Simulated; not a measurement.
One elementary step

Start structure (C₂H₄ClF, singlet), relaxed at PBE0-D4/def2-TZVP:

Cl1  (-1.834, -0.988, 0.221)
C2  (-0.423, -0.232, -0.553)
H3  (0.034, -0.978, -1.204)
H4  (-0.789, 0.597, -1.158)
C5  (0.585, 0.249, 0.450)
F6  (0.089, 1.309, 1.173)
H7  (1.482, 0.590, -0.080)
H8  (0.857, -0.547, 1.149)
(Å)

The step: C₂H₄ClF (FCCCl) → C₂H₃F (C=CF) + HCl; bonds formed: Cl1–H8; bonds broken: Cl1–C2, C5–H8. Basis: def2-TZVPP and def2-QZVPP; cores frozen in the correlated methods. Extrapolation: Hartree–Fock as exp(−7.88 √X), correlation as X^−2.97. Energies below are by CCSD(T) at an estimated basis limit (MP2 extrapolated from triple and quadruple zeta, plus CCSD(T) − MP2 in triple zeta).

**Question.** What are the electronic barrier and the energy of the step, from the start structure to the end structure? (An estimate is asked for; the value comes from the calculation.)

**Answer.** Computed: Barrier 285.2 kJ/mol; step energy 64.2 kJ/mol (uphill); reverse barrier, their difference, 221.0 kJ/mol. Barrier and step energy count from the start structure, the reverse barrier from the end structure.

The saddle point: One imaginary mode of 1652i cm⁻¹.
```
  pair  start (Å)  saddle (Å)  end (Å)
Cl1–H8       2.88        1.79     1.29
Cl1–C2       1.78        2.49     3.57
 C5–H8       1.09        1.29     2.51
```

Zero-point energy (harmonic, PBE0-D4): ZPE is 156.9 kJ/mol at the start and 134.9 kJ/mol at the saddle, so the barrier goes from 285.2 to 263.2 kJ/mol.

First-order rate constant out of the start structure at 698 K by transition-state theory, with harmonic vibrational free energies alone and no tunnelling: ΔA‡ = 260.3 kJ/mol, so k = (kB T/h) exp(−ΔA‡/kB T) ≈ 10^-6 s⁻¹ (an order of magnitude at best: rotation, the number of equivalent paths and anharmonicity are left out).

No T1 diagnostic of these runs exceeds 0.024.

For scale, one of the runs: CCSD(T)/def2-TZVPP, 191 basis functions, launched by `dft run in.yaml --threads 2 --pin off --events-out ev --progress --plain --max-ram 4352MiB`. Time: 65 s of wall clock on 2 CPU threads of an Arm Neoverse V2; the host was shared. Peak host memory: 2.2 GiB.
